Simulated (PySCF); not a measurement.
Telling isomers of C5H11N apart by NMR

Equivalent nuclei averaged, in vacuum, single conformer, relativity neglected. GFN2-xTB geometry; PBE0/pcSseg-1 with gauge-including orbitals; PySCF 2.14.

δ = σ(ref) − σ, references computed at the same level: $^{1}$H (σref 31.72) and $^{13}$C (σref 186.93) against TMS. Where no couplings were computed, multiplicities follow the n + 1 count of equivalent neighbours, and m marks all less simple cases (inequivalent or close neighbours, rings, F or P nearby). Shifts are as computed. Against solution values, carbons near 30 ppm lie about +3 ppm off and those near 130 ppm about +5 ppm. Of 1211 compounds with measured shifts, 218 miss one by over three times the rms of a fit or turn the order of signals round; such compounds aren't used in these exercises. OH and NH positions are gas-phase values without hydrogen bonding to other molecules.

(1) Tabulate the signals of `C/C=C/CNC`, `C[C@H]1CCN1C` and their relative energies.

(2) What is the quickest way to tell C/C=C/CNC from C[C@H]1CCN1C?

Answers

(1) 
```json
{"SMILES": "C/C=C/CNC", "carbon types": "2×CH 1×CH2 2×CH3", "δC": "136.6, 134.9, 58.5, 37.3, 22.2", "δH": "6.43 (m, 1H), 5.78 (m, 1H), 3.23 (d, 2H), 2.66 (s, 3H), 1.83 (d, 3H), -0.25 (br s, 1H)", "E rel. (kcal/mol)": "0.6"}
{"SMILES": "C[C@H]1CCN1C", "carbon types": "1×CH 2×CH2 2×CH3", "δC": "64.5, 53.4, 45.0, 24.9, 24.5", "δH": "3.49 (m, 1H), 2.80 (m, 1H), 2.62 (m, 1H), 2.27 (s, 3H), 1.91 (m, 1H), 1.60 (m, 1H), 1.20 (d, 3H)", "E rel. (kcal/mol)": "0.0"}
```

Energies are electronic energies at PBE0/pcSseg-1 on these geometries, without zero-point or thermal terms, each for the one conformer computed, which needn't be the lowest.

(2) Both give the same number of carbon signals, but DEPT or the intensities differ. The first has an alkene CH at 136.6 ppm, the second an sp3 CH bonded to N at 64.5 ppm. In the proton spectra the most deshielded non-exchanging signals are 6.43 (m, 1H) and 3.49 (m, 1H).

Timing: of two timed runs behind this (PBE0/pcSseg-1 NMR shielding; inputs of 17 atoms), the shorter needed 15 s of wall time and the longer 17 s, on one thread (processor not recorded).
